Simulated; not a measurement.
The input, for the program:

```yaml
crystal:
  periodic: [false, false, false]
  atoms:
    - {symbol: F, position_ang: [0.000000, 0.000000, 2.405233]}
    - {symbol: Mg, position_ang: [0.000000, 0.000000, -0.358767]}
    - {symbol: H, position_ang: [0.000000, 0.000000, -2.046467]}
basis:
  gaussian: {orbitals: 6-31G}
correlation: {active_space: {window: {electrons: 2, orbitals: 3}, fixed_orbitals: true}}
output: {forces: true}
```

```sh
$ dft run in.yaml --threads 1 --pin off --events-out ev --progress --plain --max-ram 2393MiB
```

**Question.** Roughly how long does this take on 1 thread of Arm Neoverse V1, shared host, and how much host memory?

**Answer.** 0.18 s wall and 0.14 GiB.

```
239 factors; integrals over basis functions are off by at most 4.2e-4 eV
mean field evaluation 1: about -8146.9106 eV, gradient 3.8e1 eV
mean field evaluation 2: about -8146.9198 eV, gradient 3.8e1 eV
mean field evaluation 4: about -8150.1624 eV, gradient 2.1e0 eV
mean field evaluation 8: about -8150.2109 eV, gradient 3.8e-3 eV
mean field -8150.21087332 eV, -299.5147251833 hartree, gradient 1.2e-6 eV, S^2 0.000000; 0 other end points of the search recorded, 0 dependent functions left out
reference -8150.21087332 eV, -299.5147251833 hartree; 11, 11 occupied and 13, 13 virtual orbitals, 239 factors
state -8150.30344414 eV, -299.5181270982 hartree
the calculation of the forces begins
mean field evaluation 16: about -8150.2109 eV, gradient 1.2e-6 eV
WARN: the results are in doubt because the space or a class takes a part of the degenerate orbitals at 0.6181 eV
Total energy: -8150.30344414 eV, -299.5181270982 hartree
Atom 0 at     0.000000     0.000000     2.405233 Å, force     0.000000    -0.000000    -3.131484 eV/Å
Atom 1 at     0.000000     0.000000    -0.358767 Å, force     0.000000     0.000000     3.170986 eV/Å
Atom 2 at     0.000000     0.000000    -2.046467 Å, force    -0.000000    -0.000000    -0.039501 eV/Å
Dipole moment:     0.000000    -0.000000    -1.161704 e Å
In doubt: the space or a class takes a part of the degenerate orbitals at 0.6181 eV
```

Forces (eV/Å):
```
F    0.000  0.000 -3.131
Mg   0.000  0.000  3.171
H    0.000  0.000 -0.040
```
